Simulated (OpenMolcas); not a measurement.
# One shape, several levels: AlHCl2 (SMILES [H][Al]([Cl])[Cl])

We compute a comparison of 6 runs (UHF/STO-3G, B2PLYP/STO-3G, B3LYP/STO-3G, PBE/STO-3G, UPBE/STO-3G, ACPF/STO-3G) of AlHCl2. 

Program for the calculation: OpenMolcas 26.06.

2 further runs of the same task are left out: 1 for a known fault of the program, 1 set aside as unsound or not needed.

## Step 1: The system as given

AlHCl2 has 4 atoms, charge 0, and is taken as a singlet. As SMILES, `[H][Al]([Cl])[Cl]`. One bond was lengthened or shortened from a relaxed shape.

Bond lengths: Al1–Cl2 2.528 Å, Al1–Cl3 2.023 Å, Al1–H4 1.522 Å. Angles: Cl2–Al1–Cl3 124.1°, Cl2–Al1–H4 118.0°, Cl3–Al1–H4 117.9°.

## Step 2: The energy at UHF/STO-3G (run 1)

job.input

```
&GATEWAY
BasLib=$CurrDir
Coord
4
angstrom
Al      -0.552669      -0.055174      -0.004095
Cl       1.971850      -0.182600       0.014280
Cl      -1.600599       1.675376      -0.019505
H       -1.333329      -1.361144      -0.001695
Basis=STO-3G
Group=NoSym
&SEWARD
&SCF
UHF
Thresholds=1e-10 1e-07 1e-07 1e-05
Scramble=0.25
PrOrbitals=1 1
```

The basis set STO-3G is read from a file made from the Basis Set Exchange's data (not shown).

Launch:

```console
$ export MOLCAS_MEM=1860
$ pymolcas job.input > job.log
```

The log of the run:

```text
--- Start Module: gateway ---
[...]
--- Stop Module: gateway /rc=_RC_ALL_IS_WELL_ ---
--- Start Module: seward ---
[...]
      Basis functions           28
--- Stop Module: seward /rc=_RC_ALL_IS_WELL_ ---
--- Start Module: scf ---
[...]
       Convergence after  15 Iterations
[...]
::    Total SCF energy                              -1148.8761553207
[...]
      Total spin, S                                    -0.0000000000
[...]
      Total electronic charge=   48.000000
      Total            charge=   -0.000000
[...]
      Dipole Moment (debye):
      Origin of the operator (angstrom)=   -0.0334    0.5038   -0.0030
                   X= -3.1092E+00               Y= -1.6016E+00               Z= -1.7671E-02           Total=  3.4975E+00
      Quadrupole Moment (debye*angstrom):
[...]
--- Stop Module: scf /rc=_RC_ALL_IS_WELL_ ---
[...]
```

Run time: 1.9 s. Hardware: 1 thread of Arm Neoverse V1, shared host; peak memory 0.37 GiB.

## Step 3: The energy at B2PLYP/STO-3G (run 2)

job.input

```
>>> EXPORT MOLCAS_PRINT=2

&GATEWAY
  BasLib=$CurrDir
  Coord
  4
  angstrom
  Al      -0.552669      -0.055174      -0.004095
  Cl       1.971850      -0.182600       0.014280
  Cl      -1.600599       1.675376      -0.019505
  H       -1.333329      -1.361144      -0.001695
  Basis=STO-3G
  Group=NoSym

&SEWARD
  GridInput
  Grid=UltraFine
  End of Grid

&SCF
  KSDFT=B2PLYP_SCF
  Thresholds=1e-10 1e-07 1e-07 1e-05
  PrOrbitals=1 1

&MBPT2
  Frozen=15
```

The basis set STO-3G is read from a file made from the Basis Set Exchange's data (not shown).

Launch:

```console
$ export MOLCAS_MEM=1860
$ pymolcas job.input > job.log
```

The log of the run:

```text
--- Start Module: gateway ---
[...]
--- Stop Module: gateway /rc=_RC_ALL_IS_WELL_ ---
[...]
      Basis functions           28
[...]
--- Start Module: scf ---
[...]
       Convergence after  10 Iterations
[...]
::    Total KS-DFT energy                           -1150.1206047793
[...]
      Total spin, S                                     0.0000000000
[...]
      Total electronic charge=   48.000000
      Total            charge=   -0.000000
[...]
      Dipole Moment (debye):
      Origin of the operator (angstrom)=   -0.0334    0.5038   -0.0030
                   X= -2.8633E+00               Y= -1.4697E+00               Z= -1.6199E-02           Total=  3.2185E+00
      Quadrupole Moment (debye*angstrom):
[...]
--- Stop Module: scf /rc=_RC_ALL_IS_WELL_ ---
[...]
--- Start Module: mbpt2 ---
[...]
 ###    WARNING: MP2 implementation intended for RHF references only         ###
 ###############################################################################
MBPT2 WARNING: Reference function according to RunFile:KS-DFT
I'll assume you know what you're doing and continue
WARNING!
Default frozen orbitals as non valence orbitals is overwritten by user input.
Default values:  12
[...]
       Reference weight ( Cref**2 )         =        0.95706
::    Total MBPT2 energy                            -1150.1712873184
[...]
      Total MBPT2 calculations                           0.03      0.04
--- Stop Module: mbpt2 /rc=_RC_ALL_IS_WELL_ ---
[...]
```

Wall time 3.9 s (1 thread of Arm Neoverse V1, shared host); peak memory 0.37 GiB.

Run 3 isn't shown in full; the table further down has it.

## Step 4: A single-point energy at PBE/STO-3G (run 4)

job.input

```
* AlCl2H Kohn-Sham DFT

&GATEWAY
 BasLib=$CurrDir
 Coord
 4
 angstrom
 Al      -0.552669      -0.055174      -0.004095
 Cl       1.971850      -0.182600       0.014280
 Cl      -1.600599       1.675376      -0.019505
 H       -1.333329      -1.361144      -0.001695
 Basis=STO-3G
 Group=NoSym

&SEWARD
 GridInput
 Grid=UltraFine
 End of Grid

&SCF
 KSDFT=PBE
 Thresholds=1e-10 1e-07 1e-07 1e-05
 PrOrbitals=1 1
```

The basis set STO-3G is read from a file made from the Basis Set Exchange's data (not shown).

Launch:

```console
$ export MOLCAS_MEM=1860
$ pymolcas job.input > job.log
```

The log of the run:

```text
--- Start Module: gateway ---
[...]
--- Stop Module: gateway /rc=_RC_ALL_IS_WELL_ ---
--- Start Module: seward ---
[...]
      Basis functions           28
--- Stop Module: seward /rc=_RC_ALL_IS_WELL_ ---
--- Start Module: scf ---
[...]
       Convergence after  14 Iterations
[...]
::    Total KS-DFT energy                           -1150.0318836712
[...]
      Total spin, S                                     0.0000000000
[...]
      Total electronic charge=   48.000000
      Total            charge=   -0.000000
[...]
      Dipole Moment (debye):
      Origin of the operator (angstrom)=   -0.0334    0.5038   -0.0030
                   X= -2.6494E+00               Y= -1.2755E+00               Z= -1.5099E-02           Total=  2.9405E+00
      Quadrupole Moment (debye*angstrom):
[...]
--- Stop Module: scf /rc=_RC_ALL_IS_WELL_ ---
[...]
```

Wall time 4.8 s (1 thread of Arm Neoverse V1, shared host); peak memory 0.37 GiB.

Run 5 isn't shown in full; the table further down has it.

## Step 5: The energy at ACPF/STO-3G (run 6)

job.inp

```
&GATEWAY
 BasLib=$CurrDir
 Coord
 4
 angstrom
 Al      -0.552669      -0.055174      -0.004095
 Cl       1.971850      -0.182600       0.014280
 Cl      -1.600599       1.675376      -0.019505
 H       -1.333329      -1.361144      -0.001695
 Basis=STO-3G
 Group=NoSym

&SEWARD

&SCF
 Thresholds=1e-10 1e-07 1e-07 1e-05
 PrOrbitals=1 1

&MOTRA
 Frozen=15

&GUGA
 Electrons=18
 Spin=1
 Inactive=9
 Active=0
 CIAll=1

&CPF
 ACPF
```

The basis set STO-3G is read from a file made from the Basis Set Exchange's data (not shown).

Launch:

```console
$ export MOLCAS_MEM=1860
$ pymolcas job.inp > job.log
```

The log of the run:

```text
--- Start Module: gateway ---
[...]
--- Stop Module: gateway /rc=_RC_ALL_IS_WELL_ ---
[...]
      Basis functions           28
[...]
       Convergence after  10 Iterations
[...]
::    Total SCF energy                              -1148.8761553207
[...]
      Total spin, S                                     0.0000000000
[...]
      *** WARNING: Default frozen orbitals is overwritten by user input.
      *** Default values:  12
[...]
--- Start Module: guga ---
[...]
--- Stop Module: guga /rc=_RC_ALL_IS_WELL_ ---
--- Start Module: cpf ---
[...]
      Active orbitals                            0       0
[...]
      Spin quantum number                      0.0
[...]
     FINAL ACPF ENERGY       -1148.92512079
     FINAL CORRELATION ENERGY   -0.04896547  REFERENCE ENERGY   -1148.87615532
[...]
      Title:  ACPF natural orbitals
[...]
      Total electronic charge=   48.000000
      Total            charge=    0.000000
[...]
      Dipole Moment (debye):
      Origin of the operator (angstrom)=   -0.0334    0.5038   -0.0030
                   X= -2.5569E+00               Y= -1.4270E+00               Z= -1.4130E-02           Total=  2.9282E+00
      Quadrupole Moment (debye*angstrom):
[...]
--- Stop Module: cpf /rc=_RC_ALL_IS_WELL_ ---
[...]
```

It took 1.9 s on 1 thread of Arm Neoverse V1, shared host; peak memory 0.37 GiB.

## Step 6: The series

| run | level | scramble | frozen core orbitals | energy (Eh) | dipole moment (D) of the reference | HOMO energy (eV) | LUMO energy (eV) | wall time |
| --- | --- | --- | --- | --- | --- | --- | --- | --- |
| 1 | UHF/STO-3G | 0.25 | – | -1148.876155 | 3.50 | -9.05 | 4.92 | 1.9 s |
| 2 | B2PLYP/STO-3G | – | 15 | -1150.134289 | 3.22 | -6.85 | 2.42 | 3.9 s |
| 3 | B3LYP/STO-3G | – | – | -1150.587388 | 3.01 | -5.25 | 0.80 | 4.5 s |
| 4 | PBE/STO-3G | – | – | -1150.031884 | 2.94 | -3.99 | 0.18 | 4.8 s |
| 5 | UPBE/STO-3G | 0.25 | – | -1150.031884 | 2.94 | -3.99 | 0.18 | 6.9 s |
| 6 | ACPF/STO-3G | – | 15 | -1148.925121 | 3.50 | -9.05 | 4.92 | 1.9 s |

## Step 7: What came out

```
                                           quantity           value
                                run 6: total energy  -1148.92512 Eh
          run 6: dipole moment (mean-field density)          3.50 D
         run 6: HOMO energy (Hartree–Fock orbitals)        -9.05 eV
         run 6: LUMO energy (Hartree–Fock orbitals)         4.92 eV
       run 6: HOMO–LUMO gap (Hartree–Fock orbitals)        13.97 eV
run 6: correlation energy (15 core orbitals frozen)       -49.0 mEh
```

**Reading.** Over runs 1, 2, 3, 4, 5 the dipole moment (its size) runs from 2.94 D (PBE/STO-3G) to 3.50 D (UHF/STO-3G). Over runs 1, 2, 3, 4, 5 the HOMO–LUMO gap runs from 4.17 eV (PBE/STO-3G) to 13.97 eV (UHF/STO-3G). For B2PLYP the log adds the whole second-order term; the table takes 0.27 of it, as the functional is defined. Totals of different functionals can't be ranked against each other. In runs 1, 2, 3, 4, 5, 6 the basis is minimal, so the values are rough. All runs together took 24 s, the longest 6.9 s.
